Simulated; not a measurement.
Results of r²SCAN+rVV10 (plane waves, PAW) for chalcopyrite AgGaSe2.

Numerical settings: plane-wave cutoff 560 eV, 8×8×8 k mesh, Fermi–Dirac smearing 0.01 eV, no spin polarisation, scalar-relativistic PAW data made under PBE.

Shape and atoms are relaxed at each volume.

Pressure at four volumes; x = ln(V/24.471 Å³). One pressure is withheld.

```tsv
V (Å³/atom)	x	P (GPa)
23.492	-0.0408	?
23.982	-0.0202	1.29
24.471	0.0000	0.00
25.450	0.0392	-2.17
```

Question: Pass a parabola P(x) through the three rows shown, estimate the bulk modulus and its pressure derivative near zero pressure, and predict the withheld pressure.

Answer: Slopes between the rows: (0.00 − (1.29))/(0.0000 − (-0.0202)) = -63.86 and (-2.17 − (0.00))/(0.0392 − (0.0000)) = -55.36 GPa. Their difference over the span 0.0594 is c = 8.50/0.0594 = 143.1 GPa, so P(x) = 1.29 + (-63.86)(x − (-0.0202)) + 143.1 (x − (-0.0202))(x − (0.0000)). At the middle row B = −dP/dx = −[-63.86 + 143.1 × 0.0202] = 61.0 GPa, and B′ = dB/dP = 2c/B = 4.7. At x = -0.0408 the parabola gives 2.73 GPa; the run gives 2.72 GPa. The Birch–Murnaghan fit to the energies at all volumes has B0 = 60.6 GPa and B′ = 4.6.

Note: the bulk modulus comes from volumes at which shape and atoms were relaxed.
